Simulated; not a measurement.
Job for the program: R-B3LYP/def2-TZVPPD on CH4O (SMILES CO) with ghost functions, monomers drawn apart or pushed together. Files ending in .json are basis or fitting sets from the Basis Set Exchange.

Input:
```yaml
crystal:
  periodic: [false, false, false]
  atoms:
    - {symbol: C, position_ang: [-0.08454947, 0.09586913, 4.45030639]}
    - {symbol: O, position_ang: [0.13610177, -0.82200947, 3.38569157]}
    - {symbol: H, position_ang: [-1.02767797, -0.10038593, 4.97047890]}
    - {symbol: H, position_ang: [-0.13554436, 1.08544526, 4.00020655]}
    - {symbol: H, position_ang: [0.73447739, 0.08272832, 5.17663529]}
    - {symbol: H, position_ang: [0.17543070, -1.71655900, 3.73704414]}
basis:
  gaussian:
    orbitals: def2-TZVPPD.json
    ghost_atoms:
      - {symbol: O, position_ang: [0.09206067, -1.04048031, -0.02434827]}
      - {symbol: C, position_ang: [-0.03155531, 0.03655820, 0.38639047]}
      - {symbol: O, position_ang: [-0.15904639, 1.13147955, 0.74846678]}
hamiltonian:
  xc: {name: B3LYP}
scf: {lower_state_search: off}
```

Program output:

```
WARN dft: RAYON_NUM_THREADS=1 ignored (pool sized by the plan → 1); use --threads N
Functional definition: B3LYP
these checks for a lower state are left out or cut short: stability, starts, cluster_reference, orbital_swaps, neighbouring_geometries, increment
integrals: 0.15 GiB planned
1114 factors; their error is unknown
mean field: 1.38 GiB planned
mean field evaluation 1: about -3145.0959 eV, gradient 5.3e1 eV
mean field evaluation 2: about -3137.3308 eV, gradient 8.4e1 eV
mean field evaluation 4: about -3150.5283 eV, gradient 3.8e0 eV
mean field evaluation 8: about -3150.5478 eV, gradient 3.3e-2 eV
mean field -3150.54775205 eV, -115.7804943699 hartree, gradient 5.2e-6 eV, S^2 0.000000; 0 other end points of the search recorded, 0 dependent functions left out
reference -3150.54797932 eV, -115.7805027217 hartree; 9, 9 occupied and 253, 253 virtual orbitals, 1114 factors
Total energy: -3150.54797932 eV, -115.7805027217 hartree
Checks for a lower state left out: stability, starts, cluster_reference, orbital_swaps, neighbouring_geometries, increment
```

The calculation finished and met its thresholds.

Cost: roughly 2.9 core-seconds.
